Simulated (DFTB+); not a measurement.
**C3H6N2 (SMILES [H]/N=C/CN=C) at DFTB1**

Aim: the energy change on altering one bond length of C3H6N2 at DFTB1, from 2 runs. 

Program for the calculation: DFTB+ 25.1.

6 further runs of the same task are left out: 1 that didn't finish, 5 set aside as unsound or not needed.

### 1 The structure to begin with

C3H6N2 has 11 atoms, charge 0, and is taken as a singlet. SMILES: `[H]/N=C/CN=C`. Geometry: relaxed at GFN2-xTB. This is one conformer, not always the lowest.

Bond lengths: C1–N2 1.250 Å, N2–C3 1.434 Å, C3–C4 1.499 Å, C4–N5 1.252 Å, C1–H6 1.080 Å, C1–H7 1.095 Å, C3–H8 1.100 Å, C3–H9 1.097 Å, C4–H10 1.097 Å, N5–H11 1.018 Å. Some angles: C1–N2–C3 120.1°, N2–C3–C4 109.3°, C3–C4–N5 120.1°, N2–C1–H6 118.4°, N2–C1–H7 124.4°, N2–C3–H8 114.1°, N2–C3–H9 106.8°, C4–C3–H8 109.9°, C4–C3–H9 107.3°, C3–C4–H10 113.8°.

### 2 Energy and forces at DFTB1

dftb_in.hsd

```
# DFTB1 energy and gradient
Geometry = GenFormat {
  11 C
  C N H
     1  1     -0.949290     -0.165240      1.828750
     2  2      0.101370      0.110140      1.210110
     3  1      0.385030     -0.524030     -0.044880
     4  1      0.629850      0.525000     -1.086810
     5  2      0.150820      0.391650     -2.235830
     6  3     -1.135550      0.330080      2.770140
     7  3     -1.701810     -0.882210      1.483330
     8  3     -0.399870     -1.215110     -0.385870
     9  3      1.322570     -1.079400      0.084520
    10  3      1.232540      1.369900     -0.731110
    11  3      0.364340      1.139220     -2.892340
}

Hamiltonian = DFTB {
  SCC = No
  SlaterKosterFiles = Type2FileNames {
    Prefix = "slakos/"
    Separator = ""
    Suffix = ".spl"
    LowerCaseTypeName = Yes
  }
  MaxAngularMomentum = {
    C = "p"
    N = "p"
    H = "s"
  }
  Filling = Fermi {
    Temperature [Kelvin] = 300
  }
}

Analysis = {
  PrintForces = Yes
}

Options = {
  WriteResultsTag = Yes
}

InputVersion = 25.1
```

Started as:

```
dftb+ > dftb.out
```

Output:

```text
|  DFTB+ development version (commit: a23bfb2)

Reading input file 'dftb_in.hsd'
Parser version: 14

--------------------------------------------------------------------------------
Reading SK-files:
./slakos/cc.spl
./slakos/cn.spl
./slakos/ch.spl
./slakos/nn.spl
./slakos/nh.spl
./slakos/hh.spl
Done.

Processed input in HSD format written to 'dftb_pin.hsd'

Starting initialization...
--------------------------------------------------------------------------------
OpenMP threads:              1
Chosen random seed:          294703001
Current stacksize:           unlimited
Mode:                        Static calculation
Self consistent charges:     No
Spin polarisation:           No
Nr. of up electrons:            14.000000
Nr. of down electrons:          14.000000
Periodic boundaries:         No
Electronic solver:           Relatively robust
Electronic temperature:              0.950045E-03 H      0.258520E-01 eV
Included shells:             C:  s, p
                             N:  s, p
                             H:  s
Extra options:
                             Mulliken analysis
                             Force calculation
Force type                   original

--------------------------------------------------------------------------------

***  Geometry step: 0

Total Energy:                      -12.1124543646 H         -329.5967 eV
Extrapolated to 0K:                -12.1124543646 H         -329.5967 eV
Total Mermin free energy:          -12.1124543646 H         -329.5967 eV
Force related energy:              -12.1124543646 H         -329.5967 eV

--------------------------------------------------------------------------------
--------------------------------------------------------------------------------
--------------------------------------------------------------------------------
Missing                                +       0.00 (100.0%)       0.00 (100.0%)
Total                                  =       0.00 (100.0%)       0.00 (100.0%)
--------------------------------------------------------------------------------
```

detailed.out:

```text
Fermi distribution function

 Total charge:    -0.00000000

 Atomic gross charges (e)
 Atom           Charge
    1       0.07245692
    2      -0.39502986
    3       0.00915182
    4       0.24199541
    5      -0.59278838
    6       0.08702595
    7       0.08445421
    8       0.07038215
    9       0.10487245
   10       0.08047850
   11       0.23700082

Nr. of electrons (up):     28.00000000
Atom populations (up)
 Atom       Population
    1       3.92754308
    2       5.39502986
    3       3.99084818
    4       3.75800459
    5       5.59278838
    6       0.91297405
    7       0.91554579
    8       0.92961785
    9       0.89512755
   10       0.91952150
   11       0.76299918

l-shell populations (up)
 Atom Sh.   l       Population
    1   1   0       1.23023873
    1   2   1       2.69730435
    2   1   0       1.49935278
    2   2   1       3.89567708
    3   1   0       1.19543306
    3   2   1       2.79541513
    4   1   0       1.19079780
    4   2   1       2.56720679
    5   1   0       1.52747816
    5   2   1       4.06531022
    6   1   0       0.91297405
    7   1   0       0.91554579
    8   1   0       0.92961785
    9   1   0       0.89512755
   10   1   0       0.91952150
   11   1   0       0.76299918

Orbital populations (up)
 Atom Sh.   l   m       Population  Label
    1   1   0   0       1.23023873  s
    1   2   1  -1       0.88271944  p_y
    1   2   1   0       0.92878066  p_z
    1   2   1   1       0.88580425  p_x
    2   1   0   0       1.49935278  s
    2   2   1  -1       1.39020447  p_y
    2   2   1   0       1.15180321  p_z
    2   2   1   1       1.35366939  p_x
    3   1   0   0       1.19543306  s
    3   2   1  -1       0.95047770  p_y
    3   2   1   0       0.86517286  p_z
    3   2   1   1       0.97976457  p_x
    4   1   0   0       1.19079780  s
    4   2   1  -1       0.89501344  p_y
    4   2   1   0       0.87467388  p_z
    4   2   1   1       0.79751946  p_x
    5   1   0   0       1.52747816  s
    5   2   1  -1       1.50731692  p_y
    5   2   1   0       1.14799788  p_z
    5   2   1   1       1.40999542  p_x
    6   1   0   0       0.91297405  s
    7   1   0   0       0.91554579  s
    8   1   0   0       0.92961785  s
    9   1   0   0       0.89512755  s
   10   1   0   0       0.91952150  s
   11   1   0   0       0.76299918  s

Fermi level:                        -0.1586862703 H           -4.3181 eV
Band energy:                       -12.6485926396 H         -344.1857 eV
TS:                                  0.0000000000 H            0.0000 eV
Band free energy (E-TS):           -12.6485926396 H         -344.1857 eV
Extrapolated E(0K):                -12.6485926396 H         -344.1857 eV
Output electrons (q):     28.0000000000

Energy H0:                         -12.6485926396 H         -344.1857 eV
Total Electronic energy:           -12.6485926396 H         -344.1857 eV
Repulsive energy:                    0.5361382751 H           14.5891 eV
Total energy:                      -12.1124543646 H         -329.5967 eV
Extrapolated to 0:                 -12.1124543646 H         -329.5967 eV
Total Mermin free energy:          -12.1124543646 H         -329.5967 eV
Force related energy:              -12.1124543646 H         -329.5967 eV

Non-constrained calculation

Non-SCC calculation

Total Forces
    1     -0.027521405461     -0.007487880349      0.016733899974
    2      0.035034718264      0.014507163095     -0.016000146113
    3      0.003556580258      0.001915329869     -0.012625866529
    4      0.009499942163     -0.006736987000      0.043850401840
    5     -0.019764962196     -0.017452673850     -0.030479690161
    6     -0.008737741503      0.006648501647      0.019296673465
    7     -0.005535816962     -0.006595976864     -0.005002950092
    8     -0.005096664368     -0.005599393297      0.001847529496
    9      0.006870437931     -0.007079734450     -0.001849412191
   10      0.006259006319      0.011728396953     -0.003132067466
   11      0.005435905555      0.016153254247     -0.012638372224

Maximal derivative component:        0.438504E-01 au

Dipole moment:    0.02128841   -0.05603757    0.60502160 au
Dipole moment:    0.05410974   -0.14243331    1.53781165 Debye
```

Wall time 0.04 s (1 thread of AMD EPYC 9R45 (Zen 5), shared host).

### 3 The distorted shape, same level

dftb_in.hsd

```
# DFTB1 energy and gradient
Geometry = GenFormat {
  11 C
  C N H
     1  1     -1.013336     -0.389477      2.025673
     2  2      0.037324     -0.114097      1.407033
     3  1      0.320984     -0.748267      0.152043
     4  1      0.565804      0.300763     -0.889887
     5  2      0.086774      0.167413     -2.038907
     6  3     -1.199596      0.105843      2.967063
     7  3     -1.765856     -1.106447      1.680253
     8  3     -0.463916     -1.439347     -0.188947
     9  3      1.258524     -1.303637      0.281443
    10  3      1.168494      1.145663     -0.534187
    11  3      0.364340      1.139220     -2.892340
}

Hamiltonian = DFTB {
  SCC = No
  SlaterKosterFiles = Type2FileNames {
    Prefix = "slakos/"
    Separator = ""
    Suffix = ".spl"
    LowerCaseTypeName = Yes
  }
  MaxAngularMomentum = {
    C = "p"
    N = "p"
    H = "s"
  }
  Filling = Fermi {
    Temperature [Kelvin] = 300
  }
}

Analysis = {
  PrintForces = Yes
}

Options = {
  WriteResultsTag = Yes
}

ParserOptions = {
  ParserVersion = 14
}
```

Started as:

```
dftb+ > output.log
```

Output:

```text
|  DFTB+ development version (commit: a23bfb2)

Reading input file 'dftb_in.hsd'
Parser version: 14

--------------------------------------------------------------------------------
Reading SK-files:
./slakos/cc.spl
./slakos/cn.spl
./slakos/ch.spl
./slakos/nn.spl
./slakos/nh.spl
./slakos/hh.spl
Done.

Processed input in HSD format written to 'dftb_pin.hsd'

Starting initialization...
--------------------------------------------------------------------------------
OpenMP threads:              1
Chosen random seed:          294703046
Current stacksize:           unlimited
Mode:                        Static calculation
Self consistent charges:     No
Spin polarisation:           No
Nr. of up electrons:            14.000000
Nr. of down electrons:          14.000000
Periodic boundaries:         No
Electronic solver:           Relatively robust
Electronic temperature:              0.950045E-03 H      0.258520E-01 eV
Included shells:             C:  s, p
                             N:  s, p
                             H:  s
Extra options:
                             Mulliken analysis
                             Force calculation
Force type                   original

--------------------------------------------------------------------------------

***  Geometry step: 0

Total Energy:                      -12.0786517982 H         -328.6768 eV
Extrapolated to 0K:                -12.0786517982 H         -328.6768 eV
Total Mermin free energy:          -12.0786517982 H         -328.6768 eV
Force related energy:              -12.0786517982 H         -328.6768 eV

--------------------------------------------------------------------------------
--------------------------------------------------------------------------------
--------------------------------------------------------------------------------
Missing                                +       0.00 (100.0%)       0.00 (100.0%)
Total                                  =       0.00 (100.0%)       0.00 (100.0%)
--------------------------------------------------------------------------------
```

detailed.out:

```text
Fermi distribution function

 Total charge:     0.00000000

 Atomic gross charges (e)
 Atom           Charge
    1       0.07431165
    2      -0.39498944
    3       0.02253563
    4       0.24790250
    5      -0.59597781
    6       0.08707302
    7       0.08446274
    8       0.07032685
    9       0.10509664
   10       0.08994037
   11       0.20931785

Nr. of electrons (up):     28.00000000
Atom populations (up)
 Atom       Population
    1       3.92568835
    2       5.39498944
    3       3.97746437
    4       3.75209750
    5       5.59597781
    6       0.91292698
    7       0.91553726
    8       0.92967315
    9       0.89490336
   10       0.91005963
   11       0.79068215

l-shell populations (up)
 Atom Sh.   l       Population
    1   1   0       1.23022488
    1   2   1       2.69546346
    2   1   0       1.49924866
    2   2   1       3.89574078
    3   1   0       1.19362257
    3   2   1       2.78384180
    4   1   0       1.18822673
    4   2   1       2.56387076
    5   1   0       1.59867515
    5   2   1       3.99730267
    6   1   0       0.91292698
    7   1   0       0.91553726
    8   1   0       0.92967315
    9   1   0       0.89490336
   10   1   0       0.91005963
   11   1   0       0.79068215

Orbital populations (up)
 Atom Sh.   l   m       Population  Label
    1   1   0   0       1.23022488  s
    1   2   1  -1       0.88173141  p_y
    1   2   1   0       0.92856920  p_z
    1   2   1   1       0.88516286  p_x
    2   1   0   0       1.49924866  s
    2   2   1  -1       1.39040511  p_y
    2   2   1   0       1.15161414  p_z
    2   2   1   1       1.35372154  p_x
    3   1   0   0       1.19362257  s
    3   2   1  -1       0.94507711  p_y
    3   2   1   0       0.85895517  p_z
    3   2   1   1       0.97980952  p_x
    4   1   0   0       1.18822673  s
    4   2   1  -1       0.89771793  p_y
    4   2   1   0       0.86796237  p_z
    4   2   1   1       0.79819046  p_x
    5   1   0   0       1.59867515  s
    5   2   1  -1       1.42648052  p_y
    5   2   1   0       1.17586484  p_z
    5   2   1   1       1.39495730  p_x
    6   1   0   0       0.91292698  s
    7   1   0   0       0.91553726  s
    8   1   0   0       0.92967315  s
    9   1   0   0       0.89490336  s
   10   1   0   0       0.91005963  s
   11   1   0   0       0.79068215  s

Fermi level:                        -0.1588686115 H           -4.3230 eV
Band energy:                       -12.5775822790 H         -342.2534 eV
TS:                                  0.0000000000 H            0.0000 eV
Band free energy (E-TS):           -12.5775822790 H         -342.2534 eV
Extrapolated E(0K):                -12.5775822790 H         -342.2534 eV
Output electrons (q):     28.0000000000

Energy H0:                         -12.5775822790 H         -342.2534 eV
Total Electronic energy:           -12.5775822790 H         -342.2534 eV
Repulsive energy:                    0.4989304808 H           13.5766 eV
Total energy:                      -12.0786517982 H         -328.6768 eV
Extrapolated to 0:                 -12.0786517982 H         -328.6768 eV
Total Mermin free energy:          -12.0786517982 H         -328.6768 eV
Force related energy:              -12.0786517982 H         -328.6768 eV

Non-constrained calculation

Non-SCC calculation

Total Forces
    1     -0.027557003768     -0.007577581526      0.016661848212
    2      0.035133826099      0.014970983076     -0.016680059034
    3      0.002481477340      0.000212000578     -0.012662148531
    4      0.012441881339      0.001346238121      0.038465381594
    5      0.000763622807      0.059522535350     -0.101932843257
    6     -0.008695269626      0.006600739777      0.019320489676
    7     -0.005549983537     -0.006574353094     -0.005016271267
    8     -0.005083287999     -0.005554757568      0.001851540873
    9      0.006923114119     -0.006808829148     -0.002177560229
   10      0.005811852471      0.010493252059     -0.002267572306
   11     -0.016670229244     -0.066630227623      0.064437194269

Maximal derivative component:        0.101933E+00 au

Dipole moment:    0.06261460   -0.01308148    0.67242054 au
Dipole moment:    0.15915046   -0.03324980    1.70912268 Debye
```

It took 0.04 s on 1 thread of AMD EPYC 9R45 (Zen 5), shared host.

### 4 Outcome

At DFTB1:

| quantity | value |
| --- | --- |
| first shape: total energy | -12.11245 Eh |
| first shape: dipole moment | 1.55 D |
| first shape: HOMO energy | -6.89 eV |
| first shape: LUMO energy | -1.75 eV |
| first shape: HOMO–LUMO gap | 5.14 eV |
| first shape: largest force on an atom | 2.333 eV/Å |
| distorted shape: total energy | -12.07865 Eh |
| distorted shape: dipole moment | 1.72 D |
| distorted shape: HOMO energy | -6.89 eV |
| distorted shape: LUMO energy | -1.75 eV |
| distorted shape: HOMO–LUMO gap | 5.14 eV |
| distorted shape: largest force on an atom | 6.070 eV/Å |
| energy change with the N5–H11 bond stretched from 1.018 to 1.323 Å | 0.920 eV |

With the N5–H11 bond stretched from 1.018 to 1.323 Å the energy rises by 0.92 eV (88.7 kJ/mol). The first shape isn't relaxed at this level, so the change isn't measured from a minimum. The largest force (first shape) is 2.33 eV/Å: the shape isn't a stationary point for this species at this level. The dipole (first shape) comes from point charges on the atoms alone, without atomic dipoles, so it is partial. The dipole (distorted shape) comes from point charges on the atoms alone, without atomic dipoles, so it is partial.
